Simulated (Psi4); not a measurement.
**SCAN/def2-TZVPD (sweep point 8) run of BNH4 (SMILES BN)**

What is the vertical electron affinity of BNH4 at SCAN/def2-TZVPD (sweep point 8)? 

The results are computed with Psi4 1.11.

5 further runs of the same task are left out: 1 that didn't finish, 4 set aside as unsound or not needed.

## 1. Starting point

The species is BNH4 (6 atoms), meant as a singlet with charge 0. SMILES: `BN`. The coordinates come from a PBE0-D4/def2-TZVP relaxation.

Bond lengths: B1–N2 1.385 Å, B1–H3 1.197 Å, B1–H4 1.197 Å, N2–H5 1.006 Å, N2–H6 1.006 Å. Angles: B1–N2–H5 123.2°, B1–N2–H6 123.2°, N2–B1–H3 119.0°, N2–B1–H4 119.0°, H5–N2–H6 113.5°, H3–B1–H4 122.0°.

## 2. The energy at SCAN/def2-TZVPD (sweep point 8)

Input file calc.inp:

```
memory 1.6 GB

molecule {
  0 1
  B     -0.24226289    -1.28425787    -0.04837699
  N      0.27608899     1.28010048     0.02040904
  H      0.42670016    -2.58514534     1.67713194
  H     -1.34548500    -2.13293388    -1.83152256
  H     -0.22979070     2.48253321    -1.36211459
  H      1.19430691     2.11913888     1.45754576
  units bohr
  symmetry c1
}

set basis def2-TZVPD
set puream true
set scf_type pk
set dft_radial_points 250
set dft_spherical_points 1202

result, w = energy('scan', return_wfn=True)
print_variables()
```

On the command line:

```console
$ psi4 calc.inp calc.out -n 1
```

calc.out:

```text
[...]
  Running in c1 symmetry.
[...]
  Nuclear repulsion =   32.316093054913715
[...]
  Multiplicity = 1
[...]
  Nalpha       = 8
  Nbeta        = 8
[...]
    Number of basis functions: 110
[...]
   @RKS iter   1:   -81.70223521078651   -2.87375e-01   7.79399e-03 DIIS/ADIIS
[...]
   @RKS iter   7:   -82.02736390435074   -9.65132e-07   9.22947e-07 DIIS
[...]
    Orbital Energies [Eh]
    ---------------------
    Doubly Occupied:
       1A    -14.163057     2A     -6.606189     3A     -0.840921
       4A     -0.493311     5A     -0.483359     6A     -0.361235
       7A     -0.289019     8A     -0.280334
[...]
  @RKS Final Energy:   -82.02736390435074
   => Energetics <=
    Nuclear Repulsion Energy =             32.3160930549137149
    One-Electron Energy =                -173.5111840873334756
    Two-Electron Energy =                  71.6099904365597126
    DFT Exchange-Correlation Energy =     -12.4422633084906948
    Empirical Dispersion Energy =           0.0000000000000000
    VV10 Nonlocal Energy =                  0.0000000000000000
    Total Energy =                        -82.0273639043507359
[...]
 Multipole Moments:
 ------------------------------------------------------------------------------------
     Multipole            Electronic (a.u.)      Nuclear  (a.u.)        Total (a.u.)
 ------------------------------------------------------------------------------------
 L = 1.  Multiply by 2.5417464519 to convert [e a0] to [Debye]
 Dipole X            :          0.0721879            0.0811556            0.1533435
 Dipole Y            :          0.3574923            0.4016450            0.7591373
 Dipole Z            :          0.0096165            0.0107185            0.0203350
 Magnitude           :                                                    0.7747369
[...]
```

Wall time 2.5 min (1 thread of Intel Xeon Platinum 8488C (Sapphire Rapids), shared host); peak memory 0.7 GiB.

## 3. The doublet anion, same level

Input file bh4n.inp:

```
memory 1.6 GB

molecule system {
  -1 2
  B     -0.24226289    -1.28425787    -0.04837699
  N      0.27608899     1.28010048     0.02040904
  H      0.42670016    -2.58514534     1.67713194
  H     -1.34548500    -2.13293388    -1.83152256
  H     -0.22979070     2.48253321    -1.36211459
  H      1.19430691     2.11913888     1.45754576
  units bohr
  symmetry c1
}

set {
  basis                def2-TZVPD
  reference            uks
  puream               true
  scf_type             pk
  dft_radial_points    250
  dft_spherical_points 1202
  maxiter              150
}

energy("scan")
```

On the command line:

```console
$ psi4 bh4n.inp bh4n.out -n 1
```

bh4n.out:

```text
[...]
  Running in c1 symmetry.
[...]
  Nuclear repulsion =   32.316093054913715
[...]
  Multiplicity = 2
[...]
  Nalpha       = 9
  Nbeta        = 8
[...]
    Number of basis functions: 110
[...]
   @UKS iter   1:   -81.35803873852458    5.68211e-02   9.64006e-03 DIIS/ADIIS
[...]
   @UKS iter  11:   -81.99042976459221   -1.66999e-08   2.07815e-07 DIIS
[...]
   @S^2 Observed:                7.503322929E-01
[...]
    Orbital Energies [Eh]
    ---------------------
    Alpha Occupied:
       1A    -14.006354     2A     -6.456030     3A     -0.685079
       4A     -0.341325     5A     -0.326907     6A     -0.214854
       7A     -0.141807     8A     -0.126161     9A      0.081840
    Alpha Virtual:
      10A      0.123640    11A      0.124565    12A      0.146264
      13A      0.187322    14A      0.206588    15A      0.206776
      16A      0.211551    17A      0.224768    18A      0.269344
      19A      0.269728    20A      0.274724    21A      0.286587
      22A      0.329651    23A      0.341892    24A      0.348373
      25A      0.348694    26A      0.372850    27A      0.381298
[...]
  @UKS Final Energy:   -81.99042976459221
   => Energetics <=
    Nuclear Repulsion Energy =             32.3160930549137149
    One-Electron Energy =                -175.9152167458998690
    Two-Electron Energy =                  74.1323349825553777
    DFT Exchange-Correlation Energy =     -12.5236410561614413
    Empirical Dispersion Energy =           0.0000000000000000
    VV10 Nonlocal Energy =                  0.0000000000000000
    Total Energy =                        -81.9904297645922071
[...]
 Multipole Moments:
 ------------------------------------------------------------------------------------
     Multipole            Electronic (a.u.)      Nuclear  (a.u.)        Total (a.u.)
 ------------------------------------------------------------------------------------
 L = 1.  Multiply by 2.5417464519 to convert [e a0] to [Debye]
 Dipole X            :          0.0752020            0.0811556            0.1563576
 Dipole Y            :          0.3711233            0.4016450            0.7727682
 Dipole Z            :          0.0100901            0.0107185            0.0208086
 Magnitude           :                                                    0.7887024
[...]
```

It took 4.9 min on 1 thread of Intel Xeon Platinum 8488C (Sapphire Rapids), shared host; peak memory 0.7 GiB.

## 4. Outcome

At SCAN/def2-TZVPD (sweep point 8):

| quantity | value |
| --- | --- |
| singlet BNH4: total energy | -82.02736 Eh |
| singlet BNH4: dipole moment | 1.97 D |
| singlet BNH4: HOMO energy | -7.63 eV |
| singlet BNH4: LUMO energy | -0.43 eV |
| singlet BNH4: HOMO–LUMO gap | 7.20 eV |
| doublet anion: total energy | -81.99043 Eh |
| doublet anion: HOMO energy (highest over α and β) | 2.23 eV |
| doublet anion: LUMO energy (lowest over α and β) | 3.11 eV |
| doublet anion: ⟨S²⟩ | 0.750 |
| vertical electron affinity (to the doublet anion) | -1.005 eV |

The anion lies 1.01 eV (97 kJ/mol) above the neutral: the electron isn't bound at this level, and such a value depends on the basis. The HOMO (doublet anion) lies at positive energy, 2.23 eV, as semi-local functionals often give for anions; only total energies tell whether the electron is bound.
